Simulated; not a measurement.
The input, for the program:

```yaml
crystal:
  periodic: [false, false, false]
  atoms:
    - {symbol: B, position_ang: [0.000000, 0.000000, -1.467200]}
    - {symbol: N, position_ang: [0.000000, 0.000000, -0.205200]}
    - {symbol: Ga, position_ang: [0.000000, 0.000000, 1.672400]}
basis:
  gaussian: {orbitals: "6-31G*"}
total_charge: 1
magnetization: {spin_polarized: false}
correlation: {method: mp4, electrons: outside_noble_gas}
scf: {lower_state_search: off}
output: {forces: true}
```

```sh
$ dft run in.yaml --threads 1 --pin off --events-out ev --progress --plain --max-ram 2393MiB
```

**Question.** How does this run end?

**Answer.** Refused. The input was made wrong on purpose (a method name that the input doesn't accept), so the run isn't a sound calculation of what was asked.
```
Error: YAML parse error: error: line 11 column 23: unknown variant `mp4`, expected one of mp2, rpa, ccsd, ccsd_t, bccd, bccd_t, ccsdt, ccsdt_q, ccsdt_q_b, ccsdtq, fci, sc_nevpt2, fic_nevpt4_sd, fic_mrcisd_q, fic_mrcisd_q_relaxed
  --> <input>:11:23
   |
 9 | total_charge: 1
10 | magnetization: {spin_polarized: false}
11 | correlation: {method: mp4, electrons: outside_noble_gas}
   |                       ^ unknown variant `mp4`, expected one of mp2, rpa, ccsd, ccsd_t, bccd, bccd_t, ccsdt, ccsdt_q, ccsdt_q_b, ccsdtq, fci, sc_nevpt2, fic_nevpt4_sd, fic_mrcisd_q, fic_mrcisd_q_relaxed
12 | scf: {lower_state_search: off}
13 | output: {forces: true}
   |
```

The CCSD(T)/6-31G* run behind this (3 atoms in its input) lasted 0.03 s of wall time on one thread of AMD EPYC 9R45. The host was shared with other jobs. The program was a development build.
